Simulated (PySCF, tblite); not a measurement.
# Complex of bromotrifluoromethane and formaldehyde

A gas-phase complex of bromotrifluoromethane and formaldehyde; neutral, singlet. The structure comes from a short search (6 tight-binding starts) and was relaxed by PBE0-D3(BJ)/def2-SVPD; another way of binding may lie lower. Frequencies by PBE0-D3(BJ)/def2-SVPD show no clear imaginary mode.

Parts: 1 = bromotrifluoromethane (FC(F)(F)Br), atoms 1–5; 2 = formaldehyde (C=O), atoms 6–9.

```xyz
9

F     0.575   -1.052   -0.975
C     0.275   -0.218    0.011
F     0.261   -0.900    1.146
F    -0.939    0.267   -0.203
Br    1.563    1.210    0.098
C     4.828    2.479    0.191
O     3.798    3.095    0.200
H     5.817    2.991    0.206
H     4.845    1.364    0.168
```
Atoms count from 1 in this order.

Contacts between parts, classed by geometry: C2–Br5···O7 2.925 Å (halogen bond, 172°).

Interaction energies are complex less parts, with the parts frozen as they stand in it; counterpoise-corrected, in kcal/mol (PySCF).

Q: Give the interaction energy at each level run.

A: 
```csv
level,interaction,superposition error removed
wB97M-D3(BJ)/def2-SVPD,-2.88,-0.55
PBE0-D3(BJ)/def2-SVPD,-3.09,-0.57
```

Q: What holds them together? Decompose the wB97M-D3(BJ)/def2-SVPD energy: frozen parts, their antisymmetrised product, then relaxation.

A: electrostatic -5.3, Pauli repulsion +5.3, orbital relaxation -2.5, dispersion correction -1.0 kcal/mol, which sum to the value before the counterpoise correction; the Pauli term holds the exchange-correlation of the frozen density too. Of the attraction, 61 % is electrostatic, 28 % is orbital relaxation, 11 % is dispersion correction.

The orbital term holds the superposition error of 0.6 kcal/mol.

The parts were also relaxed and run alone, at the levels used for the complex: shieldings by PBE0/pcSseg-1; core levels by delta-SCF with SCAN, pcX-2 on the ionised atom and pcseg-1 elsewhere, spin-free X2C.

Q: How do these values change when the complex forms?

A: 
```csv
property,alone,in the complex,change
C2–Br5 bond (Å),1.928,1.925,-0.003
shielding of Br5 (ppm),1728.9,1720.8,-8.2
shielding of O7 (ppm),-473.2,-439.6,+33.5
shielding of C2 (ppm),43.3,43.2,0.0
C2 1s core level (eV),299.80,298.95,-0.86
```

The core-hole state of C2 is spin-contaminated (⟨S²⟩ 0.82 against 0.75 for a pure doublet), so that value and differences from it are less sure.

Q: What are the binding energy from relaxed parts (wB97M-D3(BJ)/def2-SVPD), and ΔH and ΔG of association at 298.15 K and 1 atm?

A: -2.93 kcal/mol, -2.23 with zero-point energy; ΔH -1.7 and ΔG +6.2 kcal/mol, from harmonic vibrations by PBE0-D3(BJ)/def2-SVPD with low modes damped.

Shieldings and excitations lack spin-orbit coupling, which matters at and next to atoms heavier than Zn.
